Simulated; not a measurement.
Nudged elastic band run: BH$_{3}$O

Input:

```yaml
crystal:
  periodic: [false, false, false]
  atoms:
    - { symbol: B, position_ang: [0.231026, -0.075858, 0.186008] }
    - { symbol: H, position_ang: [0.196569, -0.100807, 1.385137] }
    - { symbol: O, position_ang: [1.371831, -0.381256, -0.476898] }
    - { symbol: H, position_ang: [2.102618, -0.605022, 0.115772] }
    - { symbol: H, position_ang: [-0.715143, 0.211045, -0.48322] }
basis:
  gaussian: { orbitals: def2-mTZVP }
hamiltonian:
  xc: r2scan
  dispersion: d4
neb:
  order_check: false
  images: 7
  f_tol: 0.03
  max_iterations: 60
  final_atoms:
    - { symbol: B, position_ang: [-0.45926058, 0.12073892, 0.10890984] }
    - { symbol: H, position_ang: [1.19630206, -0.3850173, 1.39308475] }
    - { symbol: O, position_ang: [1.00780311, -0.30708731, 0.44867286] }
    - { symbol: H, position_ang: [1.80605263, -0.51196097, -0.11135266] }
    - { symbol: H, position_ang: [-0.36399622, 0.13142866, -1.11251579] }
  initial_path:
    images:
      - { positions_ang: [[0.231026, -0.075858, 0.186008], [0.196569, -0.100807, 1.385137], [1.371831, -0.381256, -0.476898], [2.102618, -0.605022, 0.115772], [-0.715143, 0.211045, -0.48322]] }
      - { positions_ang: [[0.17473743, -0.05280349, 0.13869498], [0.31454236, -0.10444774, 1.3417524], [1.4296062, -0.28674227, -0.30785374], [2.05451104, -0.68712425, 0.07525239], [-0.78649604, 0.17921975, -0.52104704]] }
      - { positions_ang: [[0.11844887, -0.02974897, 0.09138196], [0.43251573, -0.10808848, 1.29836781], [1.4873814, -0.19222855, -0.13880947], [2.00640408, -0.76922651, 0.03473279], [-0.85784907, 0.1473945, -0.55887408]] }
      - { positions_ang: [[0.0621603, -0.00669446, 0.04406894], [0.55048909, -0.11172922, 1.25498321], [1.54515659, -0.09771482, 0.03023479], [1.95829712, -0.85132876, -0.00578682], [-0.92920211, 0.11556926, -0.59670112]] }
      - { positions_ang: [[0.00587174, 0.01636005, -0.00324408], [0.66846245, -0.11536996, 1.21159861], [1.60293179, -0.0032011, 0.19927905], [1.91019016, -0.93343101, -0.04630643], [-1.00055514, 0.08374401, -0.63452816]] }
      - { positions_ang: [[-0.11041134, 0.04245477, 0.0247944], [0.80042235, -0.18278179, 1.25697015], [1.45414962, -0.07917265, 0.2616275], [1.88415578, -0.8280635, -0.06256799], [-0.84141541, 0.09566517, -0.75402507]] }
      - { positions_ang: [[-0.22669442, 0.06854949, 0.05283288], [0.93238225, -0.25019363, 1.30234168], [1.30536745, -0.1551442, 0.32397596], [1.8581214, -0.72269599, -0.07882954], [-0.68227568, 0.10758634, -0.87352197]] }
      - { positions_ang: [[-0.3429775, 0.09464421, 0.08087136], [1.06434215, -0.31760546, 1.34771322], [1.15658528, -0.23111576, 0.38632441], [1.83208701, -0.61732848, -0.0950911], [-0.52313595, 0.1195075, -0.99301888]] }
      - { positions_ang: [[-0.45926058, 0.12073892, 0.10890984], [1.19630206, -0.3850173, 1.39308475], [1.00780311, -0.30708731, 0.44867286], [1.80605263, -0.51196097, -0.11135266], [-0.36399622, 0.13142866, -1.11251579]] }
```

Command:

```bash
$ dft run input.yaml --threads 1 --pin off --max-ram 2048MiB --backend cpu --events-out ev --progress --plain --runs-dir out
```

Output, in part (warnings, iteration lines, the closing report on the highest movable image, with atoms numbered from 0):

```
NEB end point (image 0): max|allowed force component| = 1.333e-2 eV/Å (the criterion of neb.relax_end_points is 1.000e-2)
NEB end point (image 8): max|allowed force component| = 8.725e-3 eV/Å (the criterion of neb.relax_end_points is 1.000e-2)
NEB iter   1: max|band force component| = 1.352e1 eV/Å  barrier→ = 6.2376 eV  barrier← = 1.3447 eV  Δτ_max = 0.2000 Å  (226 SCF iters)
NEB iter   2: max|band force component| = 3.027e0 eV/Å  barrier→ = 5.3050 eV  barrier← = 0.4120 eV  Δτ_max = 0.2000 Å  (220 SCF iters)
NEB iter   3: max|band force component| = 1.630e0 eV/Å  barrier→ = 5.1895 eV  barrier← = 0.2966 eV  Δτ_max = 0.1911 Å  (206 SCF iters)
NEB iter   4: max|band force component| = 1.627e0 eV/Å  barrier→ = 5.1751 eV  barrier← = 0.2822 eV  Δτ_max = 0.0753 Å  (200 SCF iters)
NEB iter   5: max|band force component| = 8.207e-1 eV/Å  barrier→ = 5.1420 eV  barrier← = 0.2491 eV  Δτ_max = 0.0745 Å  (196 SCF iters)
NEB iter   6: max|band force component| = 5.833e-1 eV/Å  barrier→ = 5.0868 eV  barrier← = 0.1939 eV  Δτ_max = 0.0811 Å  (194 SCF iters)
NEB iter   7: max|band force component| = 8.896e-1 eV/Å  barrier→ = 5.0068 eV  barrier← = 0.1139 eV  Δτ_max = 0.0410 Å  (195 SCF iters)
NEB iter   8: max|band force component| = 5.066e-1 eV/Å  barrier→ = 5.0078 eV  barrier← = 0.1149 eV  CI = image 7  Δτ_max = 0.0829 Å  (200 SCF iters)
NEB iter   9: max|band force component| = 7.424e-1 eV/Å  barrier→ = 5.0953 eV  barrier← = 0.2024 eV  CI = image 7  Δτ_max = 0.0415 Å  (196 SCF iters)
NEB iter  10: max|band force component| = 4.351e-1 eV/Å  barrier→ = 5.1262 eV  barrier← = 0.2332 eV  CI = image 7  Δτ_max = 0.0830 Å  (199 SCF iters)
NEB iter  11: max|band force component| = 1.072e0 eV/Å  barrier→ = 5.1639 eV  barrier← = 0.2710 eV  CI = image 7  Δτ_max = 0.0414 Å  (193 SCF iters)
NEB iter  12: max|band force component| = 2.505e-1 eV/Å  barrier→ = 5.1595 eV  barrier← = 0.2666 eV  CI = image 7  Δτ_max = 0.0778 Å  (198 SCF iters)
NEB iter  13: max|band force component| = 2.041e-1 eV/Å  barrier→ = 5.1592 eV  barrier← = 0.2662 eV  CI = image 7  Δτ_max = 0.0061 Å  (197 SCF iters)
NEB iter  14: max|band force component| = 1.433e-1 eV/Å  barrier→ = 5.1590 eV  barrier← = 0.2661 eV  CI = image 7  Δτ_max = 0.0337 Å  (205 SCF iters)
NEB iter  15: max|band force component| = 9.578e-2 eV/Å  barrier→ = 5.1589 eV  barrier← = 0.2660 eV  CI = image 7  Δτ_max = 0.0067 Å  (200 SCF iters)
NEB iter  16: max|band force component| = 2.723e-2 eV/Å  barrier→ = 5.1589 eV  barrier← = 0.2660 eV  CI = image 7  Δτ_max = 0.0000 Å  (379 SCF iters)
Total energy: -2767.16320583 eV, -101.6913721638 hartree
Atom 0 at    -0.267990     0.093569     0.214639 Å, force     0.002164     0.002745     0.000897 eV/Å
Atom 1 at     0.829574    -0.377976     1.270750 Å, force    -0.001655     0.000146     0.002671 eV/Å
Atom 2 at     1.306527    -0.026054     0.390249 Å, force    -0.003846    -0.004097    -0.002838 eV/Å
Atom 3 at     1.798307    -0.671808    -0.172264 Å, force     0.004115     0.002057    -0.000750 eV/Å
Atom 4 at    -0.479517     0.030370    -0.976575 Å, force    -0.000777    -0.000851     0.000019 eV/Å
Dipole moment:     0.666440    -0.335748    -0.297220 e Å
```

The run converged. The profile has 2 maxima (images 2, 7) with wells between them (image 3): this band takes more than one step, which may be the mechanism or a detour left from its start path. Neighbouring images differ by up to 2.2 eV, so the band resolves the path poorly. A vibrational analysis at the climbing image gives one clearly imaginary mode, 1187i cm⁻¹: a first-order saddle point. The orbitals stay closed-shell, which can raise the energy where a bond breaks towards radicals; this wasn't checked here.

Final band (atoms are numbered from 1 in the order of the input):

| image | path coordinate (Å) | energy (kcal/mol) | B1–H2 (Å) | H2–O3 (Å) |
| --- | --- | --- | --- | --- |
| 0 | 0.00 | 0.0 | 1.20 | 2.22 |
| 1 | 0.38 | 6.3 | 1.20 | 2.28 |
| 2 | 0.77 | 15.5 | 1.20 | 2.23 |
| 3 | 1.15 | 9.7 | 1.20 | 2.18 |
| 4 | 1.53 | 13.7 | 1.19 | 1.97 |
| 5 | 1.91 | 44.0 | 1.21 | 1.73 |
| 6 | 2.29 | 94.4 | 1.33 | 1.39 |
| 7 | 2.68 | 119.0 | 1.59 | 1.06 |
| 8 | 3.33 | 112.8 | 2.16 | 0.97 |

Run time: 2.5 min on 1 thread of Arm Neoverse V1 (shared host), peak memory 0.099 GiB.
